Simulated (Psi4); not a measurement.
**[HSO2]− (SMILES O=[SH][O-]): CCD/6-31++G(d,p) (Cholesky decomposition, Cholesky for correlation, Cartesian functions)**

Aim: the energy change on altering one bond length of [HSO2]− at CCD/6-31++G** (Cholesky decomposition, Cholesky for correlation, Cartesian functions), from 2 runs. 

The calculation is run with Psi4 1.11.

1 further run of the same task is left out (set aside as unsound or not needed).

### 1 The system as given

[HSO2]−: 4 atoms, total charge -1, spin state singlet. SMILES: `O=[SH][O-]`. Geometry: relaxed at GFN2-xTB.

Bond lengths: O1–S2 1.485 Å, S2–O3 1.486 Å, S2–H4 1.617 Å. Angles: O1–S2–O3 112.7°, O1–S2–H4 101.0°, O3–S2–H4 101.0°.

### 2 The energy at CCD/6-31++G(d,p) (Cholesky decomposition, Cholesky for correlation, Cartesian functions)

ho2s.py reads:

```python
import psi4

psi4.set_memory('1600 MB')
psi4.set_num_threads(1)
psi4.set_output_file('run.log', False)

molecule = psi4.geometry("""
-1 1
O     -1.198220     0.078790     0.730410
S     -0.199070    -0.294820    -0.302710
O      1.007500    -0.941190     0.274450
H      0.389790     1.157220    -0.702150
symmetry c1
""")

options = {'basis': '6-31++G**', 'reference': 'rhf', 'cc_type': 'cd', 'scf_type': 'cd'}
psi4.set_options(options)

e, wfn = psi4.energy('ccd', return_wfn=True)
print('E =', round(e, 9))
```

Started as:

```sh
$ python ho2s.py
```

run.log:

```text
h
    h
    h

    -----------------------------------------------------------------------

    Memory:     1.5 GiB
    Threads:    1
                ecpint, einsums, f̶o̶r̶t̶e̶, gauxc, gcp, g̶d̶m̶a̶, geometric, g̶p̶u̶_̶d̶f̶c̶c̶,
                i̶n̶t̶e̶g̶r̶a̶t̶o̶r̶x̶x̶, i̶p̶i̶, libefp, m̶d̶i̶, m̶p̶2̶d̶, m̶r̶c̶c̶, ooo,
                o̶p̶e̶n̶f̶e̶r̶m̶i̶o̶n̶p̶s̶i̶4̶, pcmsolver, p̶s̶i̶4̶f̶o̶c̶k̶c̶i̶, p̶s̶i̶x̶a̶s̶,
                p̶y̶e̶i̶n̶s̶u̶m̶s̶, r̶e̶s̶p̶, s̶i̶m̶i̶n̶t̶, s̶n̶s̶m̶p̶2̶,
                v̶2̶r̶d̶m̶_̶c̶a̶s̶s̶c̶f̶

   => Loading Basis Set <=

    Name: 6-31++G**
    Role: ORBITAL
    Keyword: BASIS

         ---------------------------------------------------------
                                   SCF
                              RHF Reference
                        1 Threads,   1525 MiB Core
         ---------------------------------------------------------

  ==> Geometry <==

    Molecular point group: c1
    Full point group: C1

    Geometry (in Angstrom), charge = -1, multiplicity = 1:

       Center              X                  Y                   Z               Mass
    ------------   -----------------  -----------------  -----------------  -----------------
         O           -1.059349316097     0.418236487675     0.642880926204    15.994914619570
         S           -0.060199316097     0.044626487675    -0.390239073796    31.972071174400
         O            1.146370683903    -0.601743512325     0.186920926204    15.994914619570
         H            0.528660683903     1.496666487675    -0.789679073796     1.007825032230

  Running in c1 symmetry.

  Rotational constants: A =      1.19959  B =      0.33081  C =      0.27691 [cm^-1]
  Rotational constants: A =  35962.80120  B =   9917.35817  C =   8301.49707 [MHz]
  Nuclear repulsion =  113.677888578543232

  Charge       = -1
  Multiplicity = 1
  Electrons    = 34
  Nalpha       = 17
  Nbeta        = 17

  ==> Algorithm <==

  SCF Algorithm Type is CD.
  DIIS enabled.
  MOM disabled.
  Fractional occupation disabled.
  Guess Type is SAD.
  Energy threshold   = 1.00e-08
  Density threshold  = 1.00e-08
  Integral threshold = 1.00e-12

  ==> Primary Basis <==

  Basis Set: 6-31++G**
    Blend: 6-31++G**
    Number of shells: 30
    Number of basis functions: 67
    Number of Cartesian functions: 67
    Spherical Harmonics?: false
    Max angular momentum: 2

  ==> Integral Setup <==

  ==> CDJK: Cholesky-decomposed J/K Matrices <==

    J tasked:                     Yes
    K tasked:                     Yes
    wK tasked:                     No
    Integrals threads:              1
    Memory [MiB]:                1144
    Algorithm:                   Core
    Integral Cache:              SAVE
    Schwarz Cutoff:             1E-12
    Cholesky tolerance:      1.00E-04
    No. Cholesky vectors:         257

  Minimum eigenvalue in the overlap matrix is 2.4632017380E-03.
  Reciprocal condition number of the overlap matrix is 3.1662889938E-04.
    Using symmetric orthogonalization.

  ==> Pre-Iterations <==

  SCF Guess: Superposition of Atomic Densities via on-the-fly atomic UHF (no occupation information).

   -------------------------
    Irrep   Nso     Nmo
   -------------------------
     A         67      67
   -------------------------
    Total      67      67
   -------------------------

  ==> Iterations <==

                        Total Energy        Delta E     RMS |[F,P]|

   @RHF iter SAD:  -547.31730772596438   -5.47317e+02   0.00000e+00
   @RHF iter   1:  -547.54196142362366   -2.24654e-01   1.03518e-02 ADIIS/DIIS
   @RHF iter   2:  -547.63931414955277   -9.73527e-02   8.45028e-03 ADIIS/DIIS
   @RHF iter   3:  -547.75759400299887   -1.18280e-01   5.87296e-04 ADIIS/DIIS
   @RHF iter   4:  -547.75893124204879   -1.33724e-03   1.07066e-04 ADIIS/DIIS
   @RHF iter   5:  -547.75901331704461   -8.20750e-05   4.15575e-05 DIIS
   @RHF iter   6:  -547.75902539282401   -1.20758e-05   1.64657e-05 DIIS
   @RHF iter   7:  -547.75902842024811   -3.02742e-06   5.73494e-06 DIIS
   @RHF iter   8:  -547.75902878159195   -3.61344e-07   2.17194e-06 DIIS
   @RHF iter   9:  -547.75902881316722   -3.15753e-08   1.02959e-06 DIIS
   @RHF iter  10:  -547.75902881897071   -5.80349e-09   2.98492e-07 DIIS
   @RHF iter  11:  -547.75902881990282   -9.32118e-10   8.48437e-08 DIIS
   @RHF iter  12:  -547.75902881997285   -7.00311e-11   1.49961e-08 DIIS
   @RHF iter  13:  -547.75902881997445   -1.59162e-12   3.89237e-09 DIIS
  Energy and wave function converged.

  ==> Post-Iterations <==

    Orbital Energies [Eh]
    ---------------------

    Doubly Occupied:

       1A    -91.909392     2A    -20.326431     3A    -20.326344
       4A     -8.891699     5A     -6.575251     6A     -6.574729
       7A     -6.572027     8A     -1.192670     9A     -1.086125
      10A     -0.629067    11A     -0.431564    12A     -0.400537
      13A     -0.397282    14A     -0.264179    15A     -0.241967
      16A     -0.234657    17A     -0.135253

    Virtual:

      18A      0.189123    19A      0.241497    20A      0.244197
      21A      0.245009    22A      0.300327    23A      0.367942
      24A      0.429920    25A      0.443166    26A      0.470140
      27A      0.476415    28A      0.499537    29A      0.502907
      30A      0.534994    31A      0.546705    32A      0.620800
      33A      0.627467    34A      0.835431    35A      0.889842
      36A      0.999808    37A      1.034713    38A      1.153153
      39A      1.175231    40A      1.213863    41A      1.394745
      42A      1.531110    43A      1.545969    44A      1.704290
      45A      1.704794    46A      1.732650    47A      1.768853
      48A      1.774773    49A      1.842069    50A      1.934638
      51A      1.995377    52A      2.322868    53A      2.324798
      54A      2.351858    55A      2.353876    56A      2.404121
      57A      2.521653    58A      2.525163    59A      2.650987
      60A      2.672784    61A      2.784512    62A      3.013805
      63A      3.324611    64A      3.424562    65A      4.592386
      66A      4.635282    67A      4.656368

    Final Occupation by Irrep:
              A
    DOCC [    17 ]
    NA   [    17 ]
    NB   [    17 ]

  @RHF Final Energy:  -547.75902881997445

   => Energetics <=

    Nuclear Repulsion Energy =            113.6778885785432323
    One-Electron Energy =                -990.4954812036777412
    Two-Electron Energy =                 329.0585638051600199
    Total Energy =                       -547.7590288199744464

Computation Completed

Properties will be evaluated at   0.000000,   0.000000,   0.000000 [a0]

Properties computed using the SCF density matrix

 Multipole Moments:

 ------------------------------------------------------------------------------------
     Multipole            Electronic (a.u.)      Nuclear  (a.u.)        Total (a.u.)
 ------------------------------------------------------------------------------------

 L = 1.  Multiply by 2.5417464519 to convert [e a0] to [Debye]
 Dipole X            :         -0.7111224            0.4944328           -0.2166896
 Dipole Y            :         -1.4725531            1.4033750           -0.0691780
 Dipole Z            :         -0.1388880           -0.7466108           -0.8854988
 Magnitude           :                                                    0.9142473

 ------------------------------------------------------------------------------------

	total time  =          1 seconds =       0.02 minutes

  Module DFOCC Options:
  ----------------------------------------------------------------------------
  ACTIVE                        => (empty)
  BASIS_RELATIVISTIC            => (empty)
  BENCH                         => (empty)
  CC_DIIS_MAX_VECS              => (empty)
  CC_DIIS_MIN_VECS              => (empty)
  CC_LAMBDA                     => (empty)
  CC_MAXITER                    => (empty)
  CC_TYPE                       => CD              !
  CHOLESKY                      => TRUE            !
  CHOLESKY_TOLERANCE            => (empty)
  CI_TYPE                       => (empty)
  COMPUT_S2                     => (empty)
  CUBEPROP_BASIS_FUNCTIONS      => (empty)
  CUBEPROP_FILEPATH             => (empty)
  CUBEPROP_ISOCONTOUR_THRESHOLD => (empty)
  CUBEPROP_ORBITALS             => (empty)
  CUBEPROP_TASKS                => (empty)
  CUBIC_BASIS_TOLERANCE         => (empty)
  CUBIC_BLOCK_MAX_POINTS        => (empty)
  CUBIC_GRID_OVERAGE            => (empty)
  CUBIC_GRID_SPACING            => (empty)
  CUTOFF                        => (empty)
  DDX                           => (empty)
  DEBUG                         => (empty)
  DERTYPE                       => (empty)
  DF_BASIS_CC                   => (empty)
  DIE_IF_NOT_CONVERGED          => (empty)
  DKH_ORDER                     => (empty)
  DOCC                          => (empty)
  DO_DIIS                       => (empty)
  DO_LEVEL_SHIFT                => (empty)
  DO_SCS                        => FALSE           !
  DO_SOS                        => FALSE           !
  E3_SCALE                      => (empty)
  EKT_IP                        => (empty)
  EXTERNAL_POTENTIAL_SYMMETRY   => (empty)
  E_CONVERGENCE                 => 1e-06           !
  FREEZE_CORE                   => (empty)
  FREEZE_CORE_POLICY            => (empty)
  FROZEN_DOCC                   => (empty)
  FROZEN_UOCC                   => (empty)
  HESS_TYPE                     => (empty)
  INTEGRAL_CUTOFF               => (empty)
  INTEGRAL_PACKAGE              => (empty)
  LEVEL_SHIFT                   => (empty)
  LINEQ_SOLVER                  => (empty)
  LITERAL_CFOUR                 => (empty)
  LS_THC_BASIS_TOLERANCE        => (empty)
  LS_THC_DF                     => (empty)
  LS_THC_PRUNING_SCHEME         => (empty)
  LS_THC_RADIAL_POINTS          => (empty)
  LS_THC_SPHERICAL_POINTS       => (empty)
  LS_THC_S_EPSILON              => (empty)
  LS_THC_WEIGHTS_TOLERANCE      => (empty)
  MAT_NUM_COLUMN_PRINT          => (empty)
  MAX_MOGRAD_CONVERGENCE        => (empty)
  MAX_RADIAL_MOMENT             => (empty)
  MBIS_D_CONVERGENCE            => (empty)
  MBIS_MAXITER                  => (empty)
  MBIS_PRUNING_SCHEME           => (empty)
  MBIS_RADIAL_POINTS            => (empty)
  MBIS_SPHERICAL_POINTS         => (empty)
  MOLDEN_WITH_VIRTUAL           => (empty)
  MOLDEN_WRITE                  => (empty)
  MO_DIIS_NUM_VECS              => (empty)
  MO_MAXITER                    => (empty)
  MO_STEP_MAX                   => (empty)
  MP2_AMP_TYPE                  => (empty)
  MP2_OS_SCALE                  => (empty)
  MP2_SOS_SCALE                 => (empty)
  MP2_SOS_SCALE2                => (empty)
  MP2_SS_SCALE                  => (empty)
  MP2_TYPE                      => (empty)
  MP_TYPE                       => (empty)
  NAT_ORBS                      => FALSE           !
  NUM_FROZEN_DOCC               => (empty)
  NUM_FROZEN_UOCC               => (empty)
  NUM_GPUS                      => (empty)
  OCC_ORBS_PRINT                => (empty)
  OEPROP                        => (empty)
  OO_SCALE                      => (empty)
  OPT_METHOD                    => (empty)
  ORBITAL_OPTIMIZER_PACKAGE     => (empty)
  ORB_OPT                       => FALSE           !
  ORB_RESP_SOLVER               => (empty)
  ORTH_TYPE                     => (empty)
  PARENT_SYMMETRY               => (empty)
  PCG_BETA_TYPE                 => (empty)
  PCG_CONVERGENCE               => (empty)
  PCG_MAXITER                   => (empty)
  PCM                           => (empty)
  PE                            => (empty)
  PPL_TYPE                      => (empty)
  PRINT                         => (empty)
  PRINT_NOONS                   => (empty)
  PROPERTIES                    => (empty)
  PROPERTIES_ORIGIN             => (empty)
  PUREAM                        => (empty)
  QCHF                          => (empty)
  QC_MODULE                     => (empty)
  RAS1                          => (empty)
  RAS2                          => (empty)
  RAS3                          => (empty)
  RAS4                          => (empty)
  READ_SCF_3INDEX               => (empty)
  REGULARIZATION                => (empty)
  REG_PARAM                     => (empty)
  RELATIVISTIC                  => (empty)
  REMP_A                        => (empty)
  RESTRICTED_DOCC               => (empty)
  RESTRICTED_UOCC               => (empty)
  RMS_MOGRAD_CONVERGENCE        => (empty)
  R_CONVERGENCE                 => (empty)
  SCF_TYPE                      => CD              !
  SCREENING                     => (empty)
  SCS_TYPE                      => (empty)
  SOCC                          => (empty)
  SOS_TYPE                      => (empty)
  TRIPLES_IABC_TYPE             => (empty)
  WFN                           => (empty)
  WFN_TYPE                      => DF-CCD          !
  WRITER_FILE_LABEL             => (empty)
  ZORA_BASIS_TOLERANCE          => (empty)
  ZORA_NR_DEBUG                 => (empty)
  ZORA_PRUNING_SCHEME           => (empty)
  ZORA_RADIAL_POINTS            => (empty)
  ZORA_SPHERICAL_POINTS         => (empty)

	For this residual convergence, default PCG convergence is:     1.00e-07
	For this energy convergence, default residual convergence is:     3.16e-07

 ==============================================================================
 ==============================================================================
 ==============================================================================

                       CD-CCD

 ==============================================================================
 ==============================================================================
 ==============================================================================

	MO spaces...

	 FC   OCC   VIR   FV
	----------------------
	  0   17    50    0
	Reading Cholesky vectors from disk ...
	Cholesky decomposition threshold: 1.00e-04
	Number of Cholesky vectors:     257

	Total memory requirement for DF+CC int:     29.18 MB
	Memory for high mem Wabef algorithm   :     28.67 MB
	I will use the HIGH_MEM Wabef algorithm!

	Computing CD-MP2 energy ...
	=======================================================================
	Nuclear Repulsion Energy (a.u.)    :   113.67788857854323
	CD-HF Energy (a.u.)                :  -547.75902881997445
	REF Energy (a.u.)                  :  -547.75902881997445
	CD-MP2 Correlation Energy (a.u.)   :    -0.54684850643793
	CD-MP2 Total Energy (a.u.)         :  -548.30587732641243
	=======================================================================

 ==============================================================================
 ================ Performing DF-CCD iterations... =============================
 ==============================================================================

  Iter       E_corr                  DE                 T2 RMS
  ----   ----------------      ----------------       ----------
   1      -0.5313370877          0.0155114188         6.91e-05
   2      -0.5435058583         -0.0121687706         2.43e-05
   3      -0.5457817224         -0.0022758641         8.46e-06
   4      -0.5457798265          0.0000018959         2.13e-06
   5      -0.5458118037         -0.0000319772         8.21e-07
   6      -0.5458234223         -0.0000116186         2.51e-07
   7      -0.5458153703          0.0000080520         8.51e-08
   8      -0.5458178105         -0.0000024403         3.18e-08
   9      -0.5458172966          0.0000005139         9.19e-09

 ==============================================================================
 ===================== DF-CCD ITERATIONS ARE CONVERGED ========================
 ==============================================================================

	=======================================================================
	================ CCD FINAL RESULTS ====================================
	=======================================================================
	Nuclear Repulsion Energy (a.u.)    :   113.67788857854323
	SCF Energy (a.u.)                  :  -547.75902881997445
	REF Energy (a.u.)                  :  -547.75902881997445
	CD-CCD Correlation Energy (a.u.)   :    -0.54581729660731
	CD-CCD Total Energy (a.u.)         :  -548.30484611658176
	=======================================================================

	total time  =          2 seconds =       0.03 minutes
```

Standard output:

```text
E = -548.304846117
```

It took 3.6 s on 1 thread of Intel Xeon 6975P-C (Granite Rapids), shared host; peak memory 0.23 GiB.

(Continued in part 2 of 2.)
